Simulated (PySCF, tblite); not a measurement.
# C3H7N: protonation, NMR shifts

Wanted: protonation, NMR shifts for C3H7N (`NC1CC1`).

Programs: tblite 0.8.0 and PySCF 2.14.0, with routines of our own; each step states its level. All values are computed. Atoms count from 0.

## 1. The system as given

11 atoms, charge 0, multiplicity 1; geometry from: start built from the parent or by distance geometry.

## 2. Optimising the geometry with GFN2-xTB

What the job is given:

```
{"job": {"kind": "relax", "xc": "GFN2-xTB", "basis": "xTB"}, "charge": 0, "multiplicity": 1}
N      1.520600     0.221400     0.412600
C      0.275900     0.377000    -0.363400
C     -1.025000     0.489600     0.349700
C     -0.634500    -0.802400    -0.275700
H      1.648300    -0.739400     0.790300
H      2.283500     0.581100    -0.169800
H      0.352000     0.969000    -1.291800
H     -1.897600     0.964600    -0.189200
H     -0.969400     0.677700     1.422900
H     -1.075200    -1.120200    -1.236500
H     -0.467700    -1.613000     0.499000
```

Run with:

```bash
$ OMP_NUM_THREADS=1 python redox_run.py task.json out
```

One launch serves the whole session: the jobs run in the order shown.

The log of the run:

```text
step      E/eV     max force
  0    -349.68273    1.954
  1    -349.84635    1.057
  2    -349.94030    0.860
  3    -350.01469    0.567
  4    -350.04587    0.481
  5    -350.07994    0.506
  6    -350.09906    0.325
  7    -350.10852    0.286
  8    -350.11498    0.220
  9    -350.12131    0.236
 10    -350.12555    0.175
 11    -350.12778    0.123
 12    -350.12939    0.123
 13    -350.13110    0.115
 14    -350.13272    0.135
 15    -350.13435    0.130
 16    -350.13610    0.118
 17    -350.13785    0.124
 18    -350.13927    0.091
 19    -350.14040    0.109
 20    -350.14159    0.112
 21    -350.14313    0.107
 22    -350.14478    0.123
 23    -350.14620    0.142
 24    -350.14758    0.140
 25    -350.14951    0.146
 26    -350.15246    0.207
 27    -350.15635    0.230
 28    -350.16065    0.201
 29    -350.16486    0.267
 30    -350.16178    0.661
 31    -350.17321    0.312
 32    -350.17877    0.265
 33    -350.19438    0.510
 34    -350.20286    0.477
 35    -350.20538    0.332
 36    -350.21078    0.160
 37    -350.21310    0.208
 38    -350.21661    0.193
 39    -350.21865    0.135
 40    -350.21948    0.082
 41    -350.21975    0.063
 42    -350.22000    0.034
 43    -350.22025    0.055
 44    -350.22059    0.073
 45    -350.22088    0.077
 46    -350.22109    0.053
 47    -350.22123    0.030
 48    -350.22133    0.027
 49    -350.22139    0.020
 50    -350.22142    0.016
 51    -350.22144    0.012
 52    -350.22145    0.009
```

Along the way: (not every step is listed)

```
step  energy from step 0 (eV)  largest force (eV/Å)
   0                   0.0000                1.9544
   1                  -0.1636                1.0574
   2                  -0.2576                0.8605
   3                  -0.3320                0.5670
   4                  -0.3631                0.4815
   5                  -0.3972                0.5059
   6                  -0.4163                0.3249
   7                  -0.4258                0.2859
   8                  -0.4323                0.2204
  11                  -0.4450                0.1232
  14                  -0.4500                0.1348
  17                  -0.4551                0.1237
  20                  -0.4589                0.1119
  23                  -0.4635                0.1418
  26                  -0.4697                0.2074
  29                  -0.4821                0.2670
  32                  -0.4960                0.2652
  35                  -0.5226                0.3320
  38                  -0.5339                0.1929
  41                  -0.5370                0.0631
  44                  -0.5379                0.0735
  47                  -0.5385                0.0296
  48                  -0.5386                0.0266
  49                  -0.5387                0.0198
  50                  -0.5387                0.0164
  51                  -0.5387                0.0123
  52                  -0.5387                0.0093
```

Distances of close pairs at the start and the end, largest changes first:

```
  bond  before (Å)  after (Å)  change (Å)
C3–H10       1.134      1.081      -0.053
 C2–H7       1.130      1.079      -0.051
 N0–C1       1.475      1.432      -0.043
 N0–H4       1.040      1.014      -0.026
 C3–H9       1.104      1.079      -0.025
 C1–H6       1.104      1.084      -0.020
 C2–C3       1.488      1.504      +0.017
 C1–C3       1.492      1.508      +0.015
```

The next job starts from the end point, and lists it.

## 3. Vibrational analysis with GFN2-xTB

What the job is given:

```
{"job": {"kind": "ir", "xc": "GFN2-xTB", "basis": "xTB"}, "charge": 0, "multiplicity": 1}
N      1.537916     0.422679     0.294842
C      0.282839     0.383468    -0.394498
C     -0.995825     0.440193     0.375512
C     -0.628458    -0.817586    -0.363746
H      1.469761    -0.049950     1.189864
H      2.260304    -0.036713    -0.250783
H      0.333498     0.939623    -1.323756
H     -1.803237     1.046384    -0.004610
H     -0.937706     0.426063     1.453652
H     -1.182707    -1.076671    -1.252622
H     -0.325536    -1.672148     0.224219
```

The log of the run:

```text
mode    cm-1     km/mol
  1     237.7     53.97
  2     374.2      6.85
  3     395.3      3.32
  4     795.1      0.50
  5     835.8     18.33
  6     859.5     25.61
  7     928.7     33.78
  8     950.2     84.24
  9    1006.4     70.19
 10    1053.4      6.74
 11    1071.3      9.23
 12    1095.7      2.57
 13    1124.9      6.51
 14    1153.8      0.05
 15    1225.2     17.02
 16    1257.1      0.99
 17    1386.8     39.79
 18    1438.4      0.08
 19    1487.5     16.06
 20    1555.0     36.94
 21    3034.2     30.30
 22    3078.4     27.71
 23    3087.6      8.95
 24    3092.2     29.39
 25    3108.8     72.23
 26    3376.1     13.13
 27    3415.0      8.87
ZPE 253.754  H(298)-E 268.058  G(298)-E 184.461 kJ/mol  S 280.39 J/(mol K)
```

The strongest bands and the atoms that carry them (share of the mass-weighted mode):

```
cm⁻¹  km/mol                                atoms
 238    54.0                     H5 47 %, H4 45 %
 929    33.8   H5 18 %, C2 17 %, C3 15 %, H4 14 %
 950    84.2            H4 29 %, H8 16 %, C1 15 %
1006    70.2  H10 24 %, C1 18 %, H5 13 %, N0 11 %
1387    39.8            C1 38 %, H6 14 %, H7 11 %
1555    36.9                     H4 47 %, H5 42 %
3034    30.3                              H6 91 %
3109    72.2            H7 41 %, H9 21 %, H8 18 %
```

## 4. Optimising the geometry at PBE0-D3(BJ)/def2-SVP

The job, as its differences from that of step 3:

```diff
@@ -1,2 +1,2 @@
-{"job": {"kind": "ir", "xc": "GFN2-xTB", "basis": "xTB"}, "charge": 0, "multiplicity": 1}
+{"job": {"xc": "PBE0", "basis": "def2-SVP", "d3": "d3bj", "grid": 1, "kind": "geom"}, "charge": 0, "multiplicity": 1}
 N      1.537916     0.422679     0.294842
```

The log of the run:

```text
step   0  E = -172.91599802  max force = 0.010465
step   1  E = -172.91708941  max force = 0.002819
step   2  E = -172.91712324  max force = 0.000295
step   3  E = -172.91712780  max force = 0.000251
optimisation converged
```

Wall time 9.1 s (1 thread of Arm Neoverse V1, shared host).

Relaxation path:

```
step  energy from step 0 (eV)  largest force component (eV/Å)
   0                   0.0000                          0.5381
   1                  -0.0297                          0.1450
   2                  -0.0306                          0.0152
   3                  -0.0307                          0.0129
```

Distances of close pairs at the start and the end, largest changes first:

```
  bond  before (Å)  after (Å)  change (Å)
 C2–H8       1.080      1.095      +0.015
 C3–H9       1.079      1.094      +0.015
 C2–H7       1.079      1.093      +0.014
C3–H10       1.081      1.094      +0.014
 C1–H6       1.084      1.097      +0.012
 N0–H5       1.015      1.019      +0.004
 N0–H4       1.014      1.018      +0.003
 C2–C3       1.504      1.507      +0.002
```

The end geometry stands in the next job.

```
                         at the end point                 value
  point group (found at 0.08 Å tolerance)                    C1
rotational constants (GHz, main isotopes)  16.331, 6.638, 5.804
                        dipole moment (D)                  1.17
```

## 5. Harmonic vibrations (C₃H₇N): PBE0-D3(BJ)/def2-SVP

What the job is given:

```
{"job": {"xc": "PBE0", "basis": "def2-SVP", "d3": "d3bj", "grid": 2, "kind": "hessian"}, "charge": 0, "multiplicity": 1}
N      1.537134     0.443626     0.304216
C      0.293134     0.383037    -0.400779
C     -0.990458     0.426623     0.358018
C     -0.612624    -0.823579    -0.393787
H      1.433495     0.075530     1.247130
H      2.235819    -0.135710    -0.158374
H      0.311574     0.956287    -1.335369
H     -1.808014     1.045061    -0.021165
H     -0.929502     0.400619     1.450843
H     -1.169739    -1.078987    -1.299888
H     -0.288451    -1.686787     0.195803
```

The log of the run:

```text
coarse grid: 8664 points
cycle   1  E = -172.8620195866  dE =  4.312e-01  |g| = 3.611e-01  |ddm| = 3.258e+00
cycle   2  E = -172.8588714810  dE =  3.148e-03  |g| = 3.945e-01  |ddm| = 7.739e-01
cycle   3  E = -172.8957690784  dE = -3.690e-02  |g| = 2.942e-02  |ddm| = 4.004e-01
cycle   4  E = -172.8959150978  dE = -1.460e-04  |g| = 1.353e-02  |ddm| = 4.445e-02
cycle   5  E = -172.8959542688  dE = -3.917e-05  |g| = 4.533e-03  |ddm| = 1.795e-02
cycle   6  E = -172.8959591355  dE = -4.867e-06  |g| = 4.467e-04  |ddm| = 5.183e-03
final grid: 82224 points
cycle   7  E = -172.9171201280  dE = -2.059e-05  |g| = 6.956e-03  |ddm| = 2.286e-02
cycle   8  E = -172.9171162841  dE =  3.844e-06  |g| = 8.100e-03  |ddm| = 1.506e-02
cycle   9  E = -172.9171325920  dE = -1.631e-05  |g| = 2.853e-04  |ddm| = 8.109e-03
cycle  10  E = -172.9171326059  dE = -1.388e-08  |g| = 1.576e-04  |ddm| = 4.592e-04
cycle  11  E = -172.9171326119  dE = -5.983e-09  |g| = 2.254e-05  |ddm| = 1.750e-04
cycle  12  E = -172.9171326120  dE = -1.050e-10  |g| = 6.918e-06  |ddm| = 3.270e-05
cycle  13  E = -172.9171326120  dE = -1.052e-11  |g| = 1.301e-06  |ddm| = 6.849e-06
converged SCF energy = -172.9171326120

mode    cm-1
  1     223.1
  2     385.5
  3     402.2
  4     761.7
  5     786.5
  6     824.3
  7     873.9
  8     942.9
  9     994.2
 10    1049.9
 11    1063.6
 12    1114.9
 13    1148.0
 14    1177.7
 15    1261.5
 16    1295.5
 17    1411.5
 18    1427.7
 19    1512.1
 20    1634.2
 21    3138.9
 22    3146.4
 23    3156.9
 24    3234.9
 25    3245.6
 26    3534.2
 27    3621.4
ZPE 259.405  H(298)-E 273.814  G(298)-E 190.023 kJ/mol  S 281.03 J/(mol K)
```

It took 91 s on 1 thread of Arm Neoverse V1, shared host; peak memory 1.4 GiB.

Zero-point energy 259.40 kJ/mol (xTB gave 253.75).

## 6. Single point (C3H7N): wB97X-D3(BJ)/def2-TZVP

Geometry: PBE0-D3(BJ)/def2-SVP.

The job, as its differences from that of step 5:

```diff
@@ -1,2 +1,2 @@
-{"job": {"xc": "PBE0", "basis": "def2-SVP", "d3": "d3bj", "grid": 2, "kind": "hessian"}, "charge": 0, "multiplicity": 1}
+{"job": {"kind": "sp", "xc": "wB97X", "basis": "def2-TZVP", "d3": "d3bj", "grid": 2}, "charge": 0, "multiplicity": 1}
 N      1.537134     0.443626     0.304216
```

The log of the run:

```text
coarse grid: 8664 points
cycle   1  E = -173.3848149219  dE =  6.489e-01  |g| = 3.016e-01  |ddm| = 2.231e+00
cycle   2  E = -173.4013279134  dE = -1.651e-02  |g| = 2.009e-01  |ddm| = 3.904e-01
cycle   3  E = -173.4086664950  dE = -7.339e-03  |g| = 3.976e-02  |ddm| = 1.328e-01
cycle   4  E = -173.4090140468  dE = -3.476e-04  |g| = 1.099e-02  |ddm| = 4.284e-02
cycle   5  E = -173.4090434046  dE = -2.936e-05  |g| = 3.682e-03  |ddm| = 1.515e-02
cycle   6  E = -173.4090469878  dE = -3.583e-06  |g| = 6.914e-04  |ddm| = 4.825e-03
final grid: 82224 points
cycle   7  E = -173.3946768590  dE = -3.935e-05  |g| = 2.725e-03  |ddm| = 2.901e-02
cycle   8  E = -173.3946780394  dE = -1.180e-06  |g| = 1.880e-03  |ddm| = 4.910e-03
cycle   9  E = -173.3946788074  dE = -7.680e-07  |g| = 2.059e-04  |ddm| = 1.383e-03
cycle  10  E = -173.3946788283  dE = -2.091e-08  |g| = 6.763e-05  |ddm| = 6.113e-04
cycle  11  E = -173.3946788299  dE = -1.598e-09  |g| = 3.161e-05  |ddm| = 1.229e-04
converged SCF energy = -173.3946788299
```

It took 8 s on 1 thread of Arm Neoverse V1, shared host; peak memory 0.59 GiB.

The fields below are evaluated on a grid from the run's orbitals.

Frontier orbitals at wB97X/def2-TZVP, with the share of their density that lies nearest to each atom:

```
orbital  energy (eV)                                                  lies on
   HOMO        -9.02                                N0 46 %; C3 17 %; C1 11 %
   LUMO         3.18  H4, H5 about 28 % each; H8, H10 about 11 % each; N0 7 %
```

ELF in a plane through or near 4 of the atoms.

Ten even steps from '0' (0.00) to '9' (1.00):
```
0000000000000000000000000000
0000000000000000000000000000
0000000000000000000000000000
0000000000000000000000000000
0000000000000011100000000000
0000001221000134333542000000
0000023565300256568886100000
0000125788631475279997300000
0000024773565684348874100000
0000025754585276555320000000
0000147995783266554100000000
0000379997446787454200000000
0000489994115887799861000000
0000158871003556999994000000
0000001210001224999994000000
0000000000000002799971000000
0000000000000000245310000000
0000000000000000000000000000
0000000000000000000000000000
0000000000000000000000000000
```
The map spans 9.5 Å across and 8.1 Å up, centred on the molecule. Atoms in the plane (x, y in Å): N0 (-1.6, 0.3), C2 (0.9, 0.7), H5 (-2.2, -0.6), H9 (1.4, -1.5).

log10 of the density (e/Å³) in the same plane.

Ten even steps from '0' (-4.0) to '9' (1.4):
```
0000000000000000000000000000
0000000000000000000000000000
0000000000000111111100000000
0000000111112223332221000000
0000112223223344444332110000
0000223444434455555443210000
0001234555555566666654321000
0012345677666677777654321000
0012345788877777977654321000
0012456789877777776553320000
0012456788777877766543210000
0012456777667777766543210000
0012345666556677777553210000
0001234444445566777653210000
0000122333334455666543210000
0000011111223344455432110000
0000000000112223333321100000
0000000000000111222110000000
0000000000000000000000000000
0000000000000000000000000000
```
The map spans 9.5 Å across and 8.1 Å up, centred on the molecule. Atoms in the plane (x, y in Å): N0 (-1.6, 0.3), C2 (0.9, 0.7), H5 (-2.2, -0.6), H9 (1.4, -1.5).

On the surface of density 0.002 e/bohr³ the electrostatic potential runs from -1.77 V near N0 to 1.42 V near H4.

## 7. Geometry optimisation with GFN2-xTB

This step treats C3H8N+, `[NH3+]C1CC1`.

What the job is given:

```
{"job": {"kind": "relax", "xc": "GFN2-xTB", "basis": "xTB"}, "charge": 1, "multiplicity": 1}
N      1.553400     0.437500     0.298900
C      0.282400     0.391700    -0.423800
C     -0.973000     0.419000     0.361200
C     -0.615100    -0.809000    -0.414400
H      1.430300     0.071700     1.258500
H      2.224800    -0.137400    -0.167200
H      0.312000     0.962100    -1.346400
H     -1.796600     1.054100    -0.016100
H     -0.920500     0.393800     1.449600
H     -1.179100    -1.081700    -1.294600
H     -0.295400    -1.690800     0.188900
H      1.872800     1.412100     0.193600
```

The log of the run:

```text
step      E/eV     max force
  0    -352.26112    1.478
  1    -352.34081    0.678
  2    -352.36912    0.548
  3    -352.39438    0.388
  4    -352.40315    0.280
  5    -352.40973    0.156
  6    -352.41210    0.141
  7    -352.41444    0.151
  8    -352.41651    0.129
  9    -352.41872    0.141
 10    -352.42049    0.105
 11    -352.42172    0.084
 12    -352.42271    0.090
 13    -352.42387    0.116
 14    -352.42511    0.122
 15    -352.42609    0.080
 16    -352.42681    0.065
 17    -352.42748    0.063
 18    -352.42812    0.079
 19    -352.42859    0.058
 20    -352.42884    0.041
 21    -352.42901    0.035
 22    -352.42920    0.041
 23    -352.42941    0.048
 24    -352.42957    0.033
 25    -352.42971    0.036
 26    -352.42983    0.035
 27    -352.42998    0.037
 28    -352.43014    0.033
 29    -352.43032    0.043
 30    -352.43058    0.064
 31    -352.43097    0.070
 32    -352.43152    0.077
 33    -352.43206    0.072
 34    -352.43251    0.061
 35    -352.43291    0.078
 36    -352.43327    0.060
 37    -352.43356    0.060
 38    -352.43383    0.050
 39    -352.43410    0.057
 40    -352.43432    0.055
 41    -352.43443    0.026
 42    -352.43446    0.019
 43    -352.43450    0.015
 44    -352.43453    0.015
 45    -352.43463    0.018
 46    -352.43469    0.020
 47    -352.43476    0.025
 48    -352.43480    0.025
 49    -352.43484    0.019
 50    -352.43487    0.012
 51    -352.43489    0.008
```

The steps of the relaxation: (not every step is listed)

```
step  energy from step 0 (eV)  largest force (eV/Å)
   0                   0.0000                1.4782
   1                  -0.0797                0.6781
   2                  -0.1080                0.5478
   3                  -0.1333                0.3879
   4                  -0.1420                0.2801
   5                  -0.1486                0.1556
   6                  -0.1510                0.1408
   7                  -0.1533                0.1512
   8                  -0.1554                0.1294
  11                  -0.1606                0.0837
  14                  -0.1640                0.1222
  17                  -0.1664                0.0630
  20                  -0.1677                0.0406
  23                  -0.1683                0.0475
  26                  -0.1687                0.0347
  29                  -0.1692                0.0430
  32                  -0.1704                0.0771
  35                  -0.1718                0.0779
  38                  -0.1727                0.0502
  41                  -0.1733                0.0260
  44                  -0.1734                0.0154
  46                  -0.1736                0.0200
  47                  -0.1736                0.0248
  48                  -0.1737                0.0252
  49                  -0.1737                0.0190
  50                  -0.1737                0.0118
  51                  -0.1738                0.0079
```

Distances of close pairs at the start and the end, largest changes first:

```
  bond  before (Å)  after (Å)  change (Å)
C3–H10       1.115      1.079      -0.036
 N0–H5       0.999      1.030      +0.030
 C2–H7       1.106      1.078      -0.028
 N0–C1       1.463      1.485      +0.022
 C1–C2       1.481      1.495      +0.015
 C2–H8       1.090      1.079      -0.011
 N0–H4       1.034      1.030      -0.004
 C1–H6       1.085      1.081      -0.004
```

The final coordinates are the input of the step that follows.

## 8. Vibrational analysis with GFN2-xTB

What the job is given:

```
{"job": {"kind": "ir", "xc": "GFN2-xTB", "basis": "xTB"}, "charge": 1, "multiplicity": 1}
N      1.544651     0.412855     0.259138
C      0.251994     0.409573    -0.472364
C     -1.002018     0.460761     0.340763
C     -0.606720    -0.809059    -0.350379
H      1.436855    -0.103143     1.143815
H      2.281418    -0.042064    -0.297901
H      0.316160     0.940666    -1.411259
H     -1.833525     1.026629    -0.046974
H     -0.918535     0.511144     1.415576
H     -1.164813    -1.125398    -1.216837
H     -0.251403    -1.633332     0.249018
H      1.841958     1.374518     0.475714
```

The log of the run:

```text
mode    cm-1     km/mol
  1     166.1      0.00
  2     344.1     10.71
  3     368.0     13.79
  4     775.0      2.22
  5     828.1     14.66
  6     839.3     19.02
  7     889.6     38.24
  8     924.9      9.96
  9    1023.1      4.19
 10    1050.6     17.59
 11    1082.6     17.93
 12    1088.4     19.23
 13    1095.0      5.65
 14    1131.2     15.01
 15    1134.5      1.20
 16    1231.3     11.00
 17    1349.2     31.16
 18    1373.9    190.72
 19    1417.5     83.73
 20    1430.1     59.16
 21    1430.4     29.17
 22    1473.4      8.17
 23    3097.8      0.53
 24    3102.6      4.36
 25    3107.4      5.54
 26    3126.0      0.01
 27    3137.1      0.93
 28    3217.3     87.45
 29    3222.3     84.50
 30    3232.0     26.34
ZPE 285.244  H(298)-E 300.145  G(298)-E 215.025 kJ/mol  S 285.49 J/(mol K)
```

The strongest bands and the atoms that carry them (share of the mass-weighted mode):

```
cm⁻¹  km/mol                                 atoms
 890    38.2                               H4 36 %
1349    31.2                      C1 27 %, H5 10 %
1374   190.7   H4 27 %, H5 19 %, H11 19 %, N0 14 %
1418    83.7   H4 30 %, H5 12 %, H11 11 %, H8 10 %
1430    59.2            H5 44 %, H11 23 %, H4 12 %
1430    29.2  H11 29 %, H4 20 %, H10 11 %, H9 10 %
3217    87.5                     H11 47 %, H5 45 %
3222    84.5            H4 62 %, H5 16 %, H11 14 %
```

## 9. Geometry optimisation at PBE0-D3(BJ)/def2-SVP

This step treats C₃H₈N+, `[NH3+]C1CC1`.

The job, as its differences from that of step 8:

```diff
@@ -1,2 +1,2 @@
-{"job": {"kind": "ir", "xc": "GFN2-xTB", "basis": "xTB"}, "charge": 1, "multiplicity": 1}
+{"job": {"xc": "PBE0", "basis": "def2-SVP", "d3": "d3bj", "grid": 1, "kind": "geom"}, "charge": 1, "multiplicity": 1}
 N      1.544651     0.412855     0.259138
```

The log of the run:

```text
step   0  E = -173.28019411  max force = 0.011470
step   1  E = -173.28100330  max force = 0.002478
step   2  E = -173.28109317  max force = 0.000665
step   3  E = -173.28120924  max force = 0.001669
step   4  E = -173.28130527  max force = 0.002439
step   5  E = -173.28140014  max force = 0.002110
step   6  E = -173.28143002  max force = 0.000861
step   7  E = -173.28143527  max force = 0.000287
optimisation converged
```

Wall time 19 s (1 thread of Arm Neoverse V1, shared host); peak memory 0.42 GiB.

Relaxation path:

```
step  energy from step 0 (eV)  largest force component (eV/Å)
   0                   0.0000                          0.5898
   1                  -0.0220                          0.1274
   2                  -0.0245                          0.0342
   3                  -0.0276                          0.0858
   4                  -0.0302                          0.1254
   5                  -0.0328                          0.1085
   6                  -0.0336                          0.0443
   7                  -0.0338                          0.0148
```

Distances of close pairs at the start and the end, largest changes first:

```
  bond  before (Å)  after (Å)  change (Å)
 C2–H8       1.079      1.095      +0.016
C3–H10       1.079      1.095      +0.016
 C2–H7       1.078      1.093      +0.015
 C3–H9       1.078      1.093      +0.015
 C1–H6       1.081      1.093      +0.012
 N0–C1       1.485      1.480      -0.005
 C1–C3       1.496      1.492      -0.004
 C1–C2       1.495      1.492      -0.004
```

The end geometry stands in the next job.

```
                         at the end point                 value
  point group (found at 0.08 Å tolerance)                    Cs
rotational constants (GHz, main isotopes)  15.681, 6.242, 5.517
```

[end of part 1 of 2]
